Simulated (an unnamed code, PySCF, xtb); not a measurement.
Pair of molecules: H2O (SMILES O) (first 3 atoms) with CH4O (SMILES CO); geometry from B3LYP-D3(BJ)/def2-TZVP, rigid monomers moved along the line of their centres of mass till O1···H9 is 1.73 Å.
(charge 0, multiplicity 1):
```xyz
9

O      0.14488    -0.00836    -0.15267
H     -0.32317    -0.70631    -0.62398
H     -0.14575     0.81884    -0.55223
C      0.65177    -0.24145     3.24658
O     -0.51447    -0.05330     2.46832
H      1.15378    -1.19088     3.02253
H      0.34803    -0.25710     4.29370
H      1.37724     0.57074     3.11362
H     -0.26119    -0.03882     1.53279
```

Counterpoise-corrected where a basis set is named; no monomer relaxation. Rows marked so take none.

Rows in 3-21G, 6-31G* carry no dispersion term and start afresh at each structure (6-31G* with six Cartesian d functions). MP2/6-31G* freezes PySCF's default core.

Programs: unnamed code (Gaussian orbitals); PySCF for 3-21G rows, 6-31G* rows; xtb for the GFN methods. Each number belongs to the level named beside it.

One of these levels gives -478.5 meV for the interaction energy. Name it.
A) MP2/6-31G* (no counterpoise)
B) GFN1-xTB
C) HF/3-21G (no counterpoise)
D) r2SCAN/def2-TZVPPD

C, HF/3-21G (no counterpoise). The others give -175.5 (GFN1-xTB), -199.0 (r2SCAN/def2-TZVPPD), -285.1 (MP2/6-31G* (no counterpoise))

The unnamed code is a program for electronic structure.
